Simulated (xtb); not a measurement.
xtb input (GFN1-xTB):

```bash
xtb mol.xyz --gfn 1 --sp --chrg 0 --uhf 0
```
mol.xyz:
```
9

O      0.40729498     1.27979630     0.29460394
C      0.08163148     0.13868104     0.03256419
N      0.99861611    -0.84680311    -0.18123877
C     -1.37105389    -0.27916763    -0.07797619
H      0.73494507    -1.78997243    -0.39805759
H     -1.84573602     0.32224419    -0.85323023
H     -1.50787858    -1.33524955    -0.31016180
H     -1.86875914    -0.05203685     0.86465332
H      1.97529047    -0.61281436    -0.11889194
```

End of the output:

```
         :::::::::::::::::::::::::::::::::::::::::::::::::::::
         ::                     SUMMARY                     ::
         :::::::::::::::::::::::::::::::::::::::::::::::::::::
         :: total energy             -14.843696429538 Eh    ::
         :: gradient norm              0.013604092287 Eh/a0 ::
         :: HOMO-LUMO gap              5.581199170281 eV    ::
         ::.................................................::
         :: SCC energy               -15.001815391453 Eh    ::
         :: -> electrostatic           0.071916115042 Eh    ::
         :: repulsion energy           0.160264783914 Eh    ::
         :: dispersion energy         -0.002145821999 Eh    ::
         :: halogen bond corr.         0.000000000000 Eh    ::
         :: add. restraining           0.000000000000 Eh    ::
         :: total charge              -0.000000000000 e     ::
         :::::::::::::::::::::::::::::::::::::::::::::::::::::

           -------------------------------------------------
          |                Property Printout                |
           -------------------------------------------------

    * Orbital Energies and Occupations

         #    Occupation            Energy/Eh            Energy/eV
      -------------------------------------------------------------
         1        2.0000           -0.8027115             -21.8429
         2        2.0000           -0.7676290             -20.8882
         3        2.0000           -0.6683478             -18.1867
         4        2.0000           -0.6293100             -17.1244
         5        2.0000           -0.6018985             -16.3785
         6        2.0000           -0.5811464             -15.8138
         7        2.0000           -0.5785475             -15.7431
         8        2.0000           -0.5319449             -14.4750
         9        2.0000           -0.5257291             -14.3058
        10        2.0000           -0.5191799             -14.1276
        11        2.0000           -0.4533705             -12.3368
        12        2.0000           -0.4430386             -12.0557 (HOMO)
        13                         -0.2379333              -6.4745 (LUMO)
        14                         -0.1467523              -3.9933
        15                         -0.1375438              -3.7428
        16                         -0.0928366              -2.5262
Note: The following floating-point exceptions are signalling: IEEE_DENORMAL
normal termination of xtb
        17                         -0.0717319              -1.9519
        18                         -0.0626151              -1.7038
        19                          0.0966231               2.6292
        20                          0.2075991               5.6491
        21                          0.2545708               6.9272
        22                          0.2609100               7.0997
        23                          0.3517058               9.5704
       ...                                ...                  ...
        26                          0.6987316              19.0135
      -------------------------------------------------------------
                  HL-Gap            0.2051053 Eh            5.5812 eV
             Fermi-level           -0.3404860 Eh           -9.2651 eV

  Mulliken/CM5 charges         n(s)   n(p)   n(d)
     1O    -0.54915 -0.59300   1.724  4.825  0.000
     2C     0.48806  0.57575   0.993  2.519  0.000
     3N    -0.43184 -0.88897   1.410  4.022  0.000
     4C    -0.13351 -0.27126   1.021  3.113  0.000
     5H     0.22425  0.41693   0.776  0.000  0.000
     6H     0.06245  0.11705   0.938  0.000  0.000
     7H     0.03221  0.08761   0.968  0.000  0.000
     8H     0.06254  0.11717   0.937  0.000  0.000
     9H     0.24498  0.43872   0.755  0.000  0.000

Wiberg/Mayer (AO) data.
largest (>0.10) Wiberg bond orders for each atom

 ---------------------------------------------------------------------------
     #   Z sym  total        # sym  WBO       # sym  WBO       # sym  WBO
 ---------------------------------------------------------------------------
     1   8 O    1.932 --     2 C    1.664     3 N    0.160
     2   6 C    3.892 --     1 O    1.664     3 N    1.219     4 C    0.984
     3   7 N    3.242 --     2 C    1.219     5 H    0.925     9 H    0.911
                             1 O    0.160
     4   6 C    3.995 --     7 H    0.989     2 C    0.984     8 H    0.970
                             6 H    0.969
     5   1 H    0.955 --     3 N    0.925
     6   1 H    1.003 --     4 C    0.969
     7   1 H    1.000 --     4 C    0.989
     8   1 H    1.003 --     4 C    0.970
     9   1 H    0.948 --     3 N    0.911
 ---------------------------------------------------------------------------

Topologies differ in total number of bonds
Writing topology from bond orders to xtbtopo.mol

 dipole moment from electron density (au)
     X       Y       Z
  -0.0918  -1.9195  -0.4379  total (Debye):    5.010

           -------------------------------------------------
          | TOTAL ENERGY              -14.843696429538 Eh   |
          | GRADIENT NORM               0.013604092287 Eh/α |
          | HOMO-LUMO GAP               5.581199170281 eV   |
           -------------------------------------------------

------------------------------------------------------------------------
------------------------------------------------------------------------
 total:
 SCF:
```
